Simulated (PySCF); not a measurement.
Match the calculated data to a structure.

All candidates are C4H9NO.

- Rotational structure: rotational constants A, B, C: 7.520, 2.072, 1.814 GHz [GFN2-xTB]
- Dipole: 3.82 D [PBE0/pcSseg-1]
- NMR, other nuclei: isotropic shieldings of nuclei other than C and H, by class: 129 (1 N), -82 (1 O) ppm [GIAO PBE0/pcSseg-1]
- 13C NMR: chemical shifts (computed TMS as zero) by class: 167.9 (1 C), 35.6 (1 C), 24.4 (1 C), 19.1 (1 C) ppm [GIAO PBE0/pcSseg-1]
- 1H NMR: chemical shifts (computed TMS as zero) by class: 4.32 (1 H), 3.56 (2 H), 1.86 (3 H), 1.04 (3 H) ppm [GIAO PBE0/pcSseg-1]

The electronic properties come from PySCF, for the isolated species, density fitting. Levels stand in brackets. Isolated species at its GFN2-xTB geometry (one conformer only). NMR classes are plain means over equivalent atoms (diastereotopic ones count apart unless rotation or inversion swaps them), as if these changed places fast.

**Question.** Which candidate is it?
A. `[H]/N=C\CCOC`
B. `CCNC(C)=O`
C. `CCCNC=O`
D. `CCN(C)C=O`
E. `C=C(CN)OC`

**Answer.** B. It is `CCNC(C)=O`. Numbering: `[CH3:1][CH2:2][NH:3][C:4]([CH3:5])=[O:6]`. Its formula, C4H9NO, gives 1 degree of unsaturation: 0 rings and 1 π bond in the structure found. 4 carbons fall into 4 classes; from least to most shielded: amide carbonyl carbon [C4] (167.9 ppm), sp3 carbon bound to nitrogen [C2] (35.6 ppm), methyl carbon next to a carbonyl [C5] (24.4 ppm), methyl carbon [C1] (19.1 ppm). Hydrogen classes from least to most shielded: 1 H on an amide nitrogen, N3 (4.32 ppm), 2 H on an sp3 carbon bound to nitrogen, C2 (3.56 ppm, a mean of values up to 1.8 ppm apart in this geometry), 3 H on a methyl carbon next to a carbonyl, C5 (1.86 ppm), 3 H on a methyl carbon, C1 (1.04 ppm). The other shieldings belong to: 129 ppm, amide nitrogen [N3]; -82 ppm, amide oxygen [O6]. The optimised geometry has point group C1 and is an asymmetric top.

The others, at the same levels:
- `CCCNC=O` fails: its computed 13C shifts are 160.9 (1 C), 39.7 (1 C), 28.2 (1 C), 12.7 (1 C) ppm, 1H shifts are 8.32 (1 H), 4.11 (1 H), 3.63 (2 H), 1.37 (2 H), 1.04 (3 H) ppm and rotational constant A is 6.376 GHz (against 7.520 GHz).
- `CCN(C)C=O` fails: its computed 13C shifts are 162.4 (1 C), 46.6 (1 C), 28.6 (1 C), 16.7 (1 C) ppm, 1H shifts are 8.06 (1 H), 3.20 (2 H), 3.03 (3 H), 1.15 (3 H) ppm and rotational constant A is 6.476 GHz (against 7.520 GHz).
- `[H]/N=C\CCOC` fails: its computed 13C shifts are 176.3 (1 C), 74.5 (1 C), 61.6 (1 C), 47.7 (1 C) ppm, 1H shifts are 10.56 (1 H), 8.05 (1 H), 3.57 (3 H), 3.50 (2 H), 2.14 (2 H) ppm and rotational constant A is 10.200 GHz (against 7.520 GHz).
- `C=C(CN)OC` fails: its computed 13C shifts are 172.4 (1 C), 85.1 (1 C), 56.2 (1 C), 53.1 (1 C) ppm, 1H shifts are 4.29 (1 H), 3.89 (1 H), 3.74 (3 H), 3.58 (2 H), 0.60 (2 H) ppm and rotational constant A is 5.931 GHz (against 7.520 GHz).

Each candidate is one conformer, not necessarily the lowest. The conformers computed, where there is a choice (atom-mapped SMILES and torsion angles):
- `[CH3:1][CH2:2][NH:3][C:4]([CH3:5])=[O:6]`: C1–C2–N3–C4 -113°, C2–N3–C4–C5 177°
- `[CH3:1][CH2:2][CH2:3][NH:4][CH:5]=[O:6]`: C1–C2–C3–N4 -63°, C2–C3–N4–C5 116°, C3–N4–C5–O6 3°
- `[CH3:1][CH2:2][N:3]([CH3:4])[CH:5]=[O:6]`: C1–C2–N3–C4 -79°, C2–N3–C5–O6 -178°
- `[H]/[N:6]=[CH:5]\[CH2:4][CH2:3][O:2][CH3:1]`: C1–O2–C3–C4 176°, O2–C3–C4–C5 -67°, C3–C4–C5–N6 -128°
- `[CH2:1]=[C:2]([CH2:3][NH2:4])[O:5][CH3:6]`: C1–C2–C3–N4 -112°, C1–C2–O5–C6 3°, H–N4–C3–C2 -55°, H–N4–C3–C2 -174°

Cost: 7 timed runs behind this (inputs of 15 atoms) took 14 to 45 s of wall time each (median 24 s), on one thread of Arm Neoverse V2 or Intel Xeon at 2.7 GHz (where recorded). Some hosts were shared, so the times are rough.
